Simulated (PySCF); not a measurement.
Isomers of C4H7N. Theory: PBE0-D3(BJ)/def2-SVP geometry optimisation, gas phase in PySCF 2.14.0. One conformer each; no zero-point energy, no entropy. No frequencies were run at this level. Point groups hold within 0.08 Å.

Question: Rank from lowest to highest electronic energy at this level (kJ/mol).
A. `[CH:1]1=[CH:2][CH2:3][NH:4][CH2:5]1` with C1–C2–C3–N4 -11°, C2–C3–N4–C5 18°, C3–N4–C5–C1 -18°, C2–C1–C5–N4 11°
B. `[CH3:1][CH2:2][CH2:3][C:4]#[N:5]` with C1–C2–C3–C4 180°
C. `[CH2:1]=[CH:2]/[N:3]=[CH:4]\[CH3:5]` with C1–C2–N3–C4 65°
D. `[NH2:1][C@@H:2]1[C@H:3]2[CH2:4][C@@H:5]12` with H–N1–C2–C3 41° and 161°
E. isopropyl isocyanide, `[C-]#[N+]C(C)C`
F. `[CH:1]#[C:2][CH2:3][CH2:4][NH2:5]` with C2–C3–C4–N5 64°, C3–C4–N5–H -178° and -61°

Answer: B (0.0), A (50.5), E (80.0), C (90.4), D (167.2), F (173.4).

As drawn, the lowest has a C≡N group, which the highest lacks; the highest has a C≡C bond and an N–H bond, which the lowest lacks. Neighbours about 10 kJ/mol apart or less ([C-]#[N+]C(C)C and C=C/N=C\C; N[C@@H]1[C@H]2C[C@@H]12 and C#CCCN) can change places with a better method, another conformer or zero-point energy.

```tsv
SMILES	E (Eh)	E rel (kJ/mol)	dipole (D)	point group	A, B, C (MHz)
CCCC#N	-210.97381	0.0	4.04	Cs	23974, 2264, 2151
C1=CCNC1	-210.95457	50.5	1.19	Cs	7745, 7639, 4146
[C-]#[N+]C(C)C	-210.94334	80.0	3.99	Cs	7988, 4324, 3093
C=C/N=C\C	-210.93938	90.4	1.90	C1	9835, 3847, 3040
N[C@@H]1[C@H]2C[C@@H]12	-210.91012	167.2	1.61	–	16218, 3930, 3777
C#CCCN	-210.90776	173.4	1.23	C1	10579, 3245, 2691
```

Run times: 6 timed runs behind this (PBE0-D3(BJ)/def2-SVP geometry optimisation; inputs of 12 atoms) took 19 to 32 s of wall time each (median 29 s), on one thread of various Arm Neoverse and Intel Xeon processors (where recorded). Some hosts were shared with other jobs, which can slow a run.
